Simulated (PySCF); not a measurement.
# CCSD(T)/STO-3G run of CH3S− (SMILES C[S-])

Aim: the energy change on altering one bond length of CH3S− at CCSD(T)/STO-3G, from 2 runs. 

The calculation is run with PySCF 2.14.0.

10 further runs of the same task are left out: 1 that didn't finish, 9 set aside as unsound or not needed.

### Step 1. The system as given

The species is CH3S− (5 atoms), meant as a singlet with charge -1. SMILES: `C[S-]`. The coordinates come from a GFN2-xTB relaxation.

Bond lengths: C1–S2 1.805 Å, C1–H3 1.097 Å, C1–H4 1.096 Å, C1–H5 1.097 Å. Angles: S2–C1–H3 110.5°, S2–C1–H4 110.5°, S2–C1–H5 110.5°, H3–C1–H4 108.4°, H3–C1–H5 108.4°, H4–C1–H5 108.4°.

### Step 2. The energy at CCSD(T)/STO-3G

input.py reads:

```python
# C[S-]
from pyscf import gto, cc

system = gto.Mole()
system.atom = '''
C       -0.112660       0.025830       0.060890
S        1.442490      -0.332230      -0.782910
H       -0.264190      -0.667200       0.897190
H       -0.956990      -0.075470      -0.630950
H       -0.108640       1.049080       0.455770
'''
system.basis = 'sto-3g'
system.charge = -1
system.verbose = 4
system.max_memory = 1860
system.build()

hf = system.RHF()
hf.conv_tol = 1e-10
hf.kernel()
if not hf.converged:
    hf = hf.newton().run(hf.mo_coeff, hf.mo_occ)

mycc = cc.CCSD(hf, frozen=6)
mycc.kernel()
e_t = mycc.ccsd_t()
e_tot = mycc.e_tot + e_t
print(f'total energy: {e_tot:.8f} hartree')
```

On the command line:

```
$ OMP_NUM_THREADS=1 python input.py
```

Output:

```text
PySCF version 2.14.0

[INPUT] num. atoms = 5
[INPUT] num. electrons = 26
[INPUT] charge = -1
[INPUT] spin (= nelec alpha-beta = 2S) = 0
[INPUT] symmetry False subgroup None
[INPUT] Mole.unit = angstrom
[INPUT] Symbol           X                Y                Z      unit          X                Y                Z       unit  Magmom
[INPUT]  1 C     -0.112660000000   0.025830000000   0.060890000000 AA   -0.212896545193   0.048811625798   0.115065423725 Bohr   0.0
[INPUT]  2 S      1.442490000000  -0.332230000000  -0.782910000000 AA    2.725911037424  -0.627823710364  -1.479485480183 Bohr   0.0
[INPUT]  3 H     -0.264190000000  -0.667200000000   0.897190000000 AA   -0.499246744849  -1.260825270310   1.695443381699 Bohr   0.0
[INPUT]  4 H     -0.956990000000  -0.075470000000  -0.630950000000 AA   -1.808449003948  -0.142617630621  -1.192322698294 Bohr   0.0
[INPUT]  5 H     -0.108640000000   1.049080000000   0.455770000000 AA   -0.205299846173   1.982473882759   0.861280475793 Bohr   0.0

nuclear repulsion = 48.2243879295681
number of shells = 11
number of NR pGTOs = 51
number of NR cGTOs = 17
basis = sto-3g
ecp = {}

******** <class 'pyscf.scf.hf.RHF'> ********
method = RHF
initial guess = minao
damping factor = 0
level_shift factor = 0
DIIS = <class 'pyscf.scf.diis.CDIIS'>
diis_start_cycle = 1
diis_space = 8
diis_damp = 0
SCF conv_tol = 1e-10
SCF conv_tol_grad = None
SCF max_cycles = 50
direct_scf = True
direct_scf_tol = 1e-13
Set gradient conv threshold to 1e-05
Initial guess from minao.
init E= -431.904939486964
  HOMO = -0.201114112415013  LUMO = 0.316545755011659  gap/eV = 14.08624
cycle= 1 E= -432.024583904516  delta_E= -0.12  |g|= 0.357  |ddm|= 2.67
  HOMO = 0.255250972006616  LUMO = 0.889423872723485  gap/eV = 17.25672
cycle= 2 E= -432.097151830481  delta_E= -0.0726  |g|= 0.106  |ddm|= 0.786
  HOMO = 0.182501751335599  LUMO = 0.893919195828611  gap/eV = 19.35865
cycle= 3 E= -432.101772655982  delta_E= -0.00462  |g|= 0.0275  |ddm|= 0.172
  HOMO = 0.169443556918235  LUMO = 0.876323219776973  gap/eV = 19.23518
cycle= 4 E= -432.102247982171  delta_E= -0.000475  |g|= 0.00526  |ddm|= 0.0654
  HOMO = 0.169815742158521  LUMO = 0.875876868093976  gap/eV = 19.21290
cycle= 5 E= -432.10227203808  delta_E= -2.41e-05  |g|= 0.000404  |ddm|= 0.021
  HOMO = 0.169720966440035  LUMO = 0.876158117833859  gap/eV = 19.22313
cycle= 6 E= -432.102272138444  delta_E= -1e-07  |g|= 3.57e-05  |ddm|= 0.00127
  HOMO = 0.169720873856624  LUMO = 0.876132359139278  gap/eV = 19.22244
cycle= 7 E= -432.102272139134  delta_E= -6.9e-10  |g|= 2.76e-06  |ddm|= 9.95e-05
  HOMO = 0.169719201061402  LUMO = 0.87613334261915  gap/eV = 19.22251
cycle= 8 E= -432.102272139138  delta_E= -3.75e-12  |g|= 2.08e-07  |ddm|= 6.36e-06
  HOMO = 0.169719228980397  LUMO = 0.876133255128248  gap/eV = 19.22250
Extra cycle  E= -432.102272139137  delta_E= 4.55e-13  |g|= 5.16e-08  |ddm|= 4.27e-07
converged SCF energy = -432.102272139137

******** <class 'pyscf.cc.ccsd.CCSD'> ********
CC2 = 0
CCSD nocc = 7, nmo = 11
frozen orbitals 6
max_cycle = 50
direct = 0
conv_tol = 1e-07
conv_tol_normt = 1e-05
diis_space = 6
diis_start_cycle = 0
diis_start_energy_diff = 1e+09
Init t2, MP2 energy = -432.167351252999  E_corr(MP2) -0.0650791138618898
Init E_corr(CCSD) = -0.065079113861891
cycle = 1  E_corr(CCSD) = -0.0796157889649915  dE = -0.0145366751  norm(t1,t2) = 0.0379653
cycle = 2  E_corr(CCSD) = -0.0843009370422711  dE = -0.00468514808  norm(t1,t2) = 0.0138675
cycle = 3  E_corr(CCSD) = -0.0871235545661253  dE = -0.00282261752  norm(t1,t2) = 0.00577171
cycle = 4  E_corr(CCSD) = -0.0872109184877128  dE = -8.73639216e-05  norm(t1,t2) = 0.000803229
cycle = 5  E_corr(CCSD) = -0.0872087344705488  dE = 2.18401716e-06  norm(t1,t2) = 0.000292246
cycle = 6  E_corr(CCSD) = -0.0872077821744338  dE = 9.52296115e-07  norm(t1,t2) = 3.91644e-05
cycle = 7  E_corr(CCSD) = -0.0872078907749024  dE = -1.08600469e-07  norm(t1,t2) = 8.5205e-06
cycle = 8  E_corr(CCSD) = -0.0872080535490718  dE = -1.62774169e-07  norm(t1,t2) = 3.34802e-06
cycle = 9  E_corr(CCSD) = -0.0872080795418732  dE = -2.59928014e-08  norm(t1,t2) = 1.01339e-06
CCSD converged
E(CCSD) = -432.189480218679  E_corr = -0.08720807954187318
CCSD(T) correction = -0.000487049490403086
total energy: -432.18996727 hartree
```

It took 0.99 s on 1 thread of Intel Xeon Platinum 8259CL at 2.50GHz (Skylake/Cascade Lake), shared host; peak memory 0.12 GiB.

### Step 3. The distorted shape at the same level

input.py reads:

```python
from pyscf import gto, cc

molecule = gto.M(
    atom='''
C      0.160090     1.273265    -1.444427
S      1.715240     0.915205    -2.288227
H     -0.264190    -0.667200     0.897190
H     -0.684240     1.171965    -2.136267
H      0.164110     2.296515    -1.049547
''',
    spin=0,
    basis='sto-3g',
    max_memory=1860,
    verbose=3,
    charge=-1,
)

hf = molecule.RHF()
hf.conv_tol = 1e-10
hf.kernel()
if not hf.converged:
    hf = hf.newton().run(hf.mo_coeff, hf.mo_occ)

mycc = cc.CCSD(hf, frozen=6)
mycc.kernel()
e_t = mycc.ccsd_t()
e_tot = mycc.e_tot + e_t
print('E(%s) = %.9f' % ('CCSD(T)', e_tot))
```

On the command line:

```
$ OMP_NUM_THREADS=1 python input.py
```

Output:

```text
converged SCF energy = -431.810938364283
E(CCSD) = -432.0151930428397  E_corr = -0.2042546785569226
CCSD(T) correction = -0.0270748848221211
E(CCSD(T)) = -432.042267928
```

It took 1.3 s on 1 thread of Intel Xeon Platinum 8259CL at 2.50GHz (Skylake/Cascade Lake), shared host; peak memory 0.11 GiB.

### Step 4. Outcome

Level: CCSD(T)/STO-3G, 6 core orbitals frozen.

```
                                                              quantity          value
                                             first shape: total energy  -432.18997 Eh
                      first shape: HOMO energy (Hartree–Fock orbitals)        4.62 eV
                      first shape: LUMO energy (Hartree–Fock orbitals)       23.84 eV
    first shape: HOMO–LUMO gap (to an unbound level, set by the basis)       19.22 eV
              first shape: correlation energy (6 core orbitals frozen)      -87.7 mEh
                                           first shape: (T) correction      -0.49 mEh
                                            first shape: T1 diagnostic          0.005
                                         distorted shape: total energy  -432.04227 Eh
                  distorted shape: HOMO energy (Hartree–Fock orbitals)        4.40 eV
                  distorted shape: LUMO energy (Hartree–Fock orbitals)        9.68 eV
distorted shape: HOMO–LUMO gap (to an unbound level, set by the basis)        5.28 eV
          distorted shape: correlation energy (6 core orbitals frozen)     -231.3 mEh
                                       distorted shape: (T) correction     -27.07 mEh
                                        distorted shape: T1 diagnostic          0.113
     energy change with the C1–H3 bond stretched from 1.097 to 3.071 Å       4.019 eV
```

**Reading.** With the C1–H3 bond stretched from 1.097 to 3.071 Å the energy rises by 4.02 eV (388 kJ/mol). The first shape isn't relaxed at this level, so the change isn't measured from a minimum. The minimal basis adds a large error of its own. Mulliken charges (first shape) of the mean-field density run from -0.63 on S2 to -0.03 on H4; they depend strongly on the basis. The triples (first shape) make up 0.6 % of the correlation energy. The HOMO (first shape) lies at positive energy, 4.62 eV: the electron is unbound at this level or held by a compact basis; values depend on the basis. The T1 diagnostic (distorted shape) of 0.113 is above the customary mark for such species, so a single reference may not serve. The triples (distorted shape) make up 11.7 % of the correlation energy.
